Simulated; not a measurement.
C₂H₅O₂ (SMILES CC(=O)[OH2+]), charge +1, singlet, at the geometry of the source list; CCSD(T)/STO-3G.

The input:
Input:
```yaml
crystal:
  periodic: [false, false, false]
  atoms:
    - {symbol: C, position_ang: [-0.07943100, 0.61048000, -0.06917100]}
    - {symbol: O, position_ang: [0.08695300, 1.81600400, -0.06917100]}
    - {symbol: O, position_ang: [-1.31588000, 0.04088400, -0.06917100]}
    - {symbol: H, position_ang: [-1.94707700, 0.78950200, -0.06917100]}
    - {symbol: C, position_ang: [0.99434500, -0.43682800, -0.06917100]}
    - {symbol: H, position_ang: [1.96875800, 0.04778500, -0.06917100]}
    - {symbol: H, position_ang: [0.88923000, -1.07243300, 0.81257600]}
    - {symbol: H, position_ang: [0.88923000, -1.07243300, -0.95091800]}
    - {symbol: H, position_ang: [-1.48613000, -0.72296300, 0.55336600]}
basis:
  gaussian:
    orbitals: STO-3G
total_charge: 1
magnetization: {spin_polarized: false}
correlation: {method: ccsd_t, electrons: outside_noble_gas}
accuracy: high
```

It wrote (shortened):

```
Functional definition: HF
507 factors; integrals over basis functions are off by at most 5.6e-9 eV
mean field evaluation 1: about -6121.0764 eV, gradient 3.9e1 eV
mean field evaluation 2: about -6121.2436 eV, gradient 3.9e1 eV
mean field evaluation 4: about -6126.5342 eV, gradient 3.3e0 eV
mean field evaluation 8: about -6126.6230 eV, gradient 2.9e-2 eV
mean field evaluation 16: about -6121.0763 eV, gradient 3.9e1 eV
mean field -6126.61662507 eV, -225.1490082014 hartree, gradient 1.7e-8 eV, S^2 0.000000; 0 other end points of the search recorded, 0 dependent functions left out; unrestricted orbitals would lower it
4 core orbitals not correlated
reference -6126.61662507 eV, -225.1490082014 hartree; 12, 12 occupied and 9, 9 virtual orbitals, 507 factors
second order -5.98360850 eV of doubles, -0.00000000 eV of singles
cycle   1  -6.62846683 eV  change   -6.4e-1 eV  update   9.4e-2
cycle   2  -7.00736080 eV  change   -3.8e-1 eV  update   3.2e-2
cycle   3  -7.13915708 eV  change   -1.3e-1 eV  update   1.6e-2
cycle   4  -7.14980288 eV  change   -1.1e-2 eV  update   3.7e-3
cycle   5  -7.14984293 eV  change   -4.0e-5 eV  update   1.4e-3
cycle   6  -7.14882573 eV  change    1.0e-3 eV  update   4.8e-4
cycle   7  -7.14856406 eV  change    2.6e-4 eV  update   2.4e-4
cycle   8  -7.14864073 eV  change   -7.7e-5 eV  update   1.3e-4
cycle   9  -7.14865407 eV  change   -1.3e-5 eV  update   5.7e-5
cycle  10  -7.14864610 eV  change    8.0e-6 eV  update   2.2e-5
cycle  11  -7.14864465 eV  change    1.5e-6 eV  update   8.1e-6
cycle  12  -7.14864781 eV  change   -3.2e-6 eV  update   3.0e-6
cycle  13  -7.14865180 eV  change   -4.0e-6 eV  update   1.2e-6
cycle  14  -7.14865216 eV  change   -3.6e-7 eV  update   3.4e-7
cycle  15  -7.14865190 eV  change    2.7e-7 eV  update   1.3e-7
cycle  16  -7.14865176 eV  change    1.4e-7 eV  update   5.6e-8
cycle  17  -7.14865181 eV  change   -4.5e-8 eV  update   2.7e-8
cycle  18  -7.14865158 eV  change    2.2e-7 eV  update   1.6e-7
cycle  19  -7.14865160 eV  change   -1.6e-8 eV  update   6.0e-8
cycle  20  -7.14865161 eV  change   -7.4e-9 eV  update   1.7e-8
cycle  21  -7.14865162 eV  change   -1.2e-8 eV  update   5.3e-9
cycle  22  -7.14865162 eV  change   -5.4e-9 eV  update   1.9e-9
cycle  23  -7.14865163 eV  change  -7.9e-10 eV  update  6.1e-10
perturbative correction -0.14839189 eV, -0.0054533015 hartree
Total energy: -6133.91366859 eV, -225.4171696047 hartree
```
